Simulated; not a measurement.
Job for the program: R-PBE0/def2-TZVPPD on H2O (SMILES O) with ghost functions, monomers drawn apart or pushed together. Files ending in .json are basis or fitting sets from the Basis Set Exchange.

Input:
```yaml
crystal:
  periodic: [false, false, false]
  atoms:
    - {symbol: O, position_ang: [-0.32912048, 0.46415497, 0.02710747]}
    - {symbol: H, position_ang: [-0.71488718, -0.33334068, -0.35451210]}
    - {symbol: H, position_ang: [0.54676287, 0.55023295, -0.36768104]}
basis:
  gaussian:
    orbitals: def2-TZVPPD.json
    ghost_atoms:
      - {symbol: F, position_ang: [0.34902085, -0.44963960, 3.73015186]}
      - {symbol: Cl, position_ang: [0.04565664, -0.03976047, 2.13985112]}
hamiltonian:
  xc: {name: PBE0}
scf: {lower_state_search: off}
```

The head of its log:

```
WARN dft: RAYON_NUM_THREADS=2 ignored (pool sized by the plan → 2); use --threads N
Functional definition: PBE0
these checks for a lower state are left out or cut short: stability, starts, cluster_reference, orbital_swaps, neighbouring_geometries, increment
integrals: 0.06 GiB planned
817 factors; their error is unknown
mean field: 0.53 GiB planned
mean field evaluation 1: about -2074.4754 eV, gradient 5.0e1 eV
mean field evaluation 2: about -2067.1621 eV, gradient 8.1e1 eV
```

Problem. Give the final energy of this run.

Solution. -76.3833 hartree.
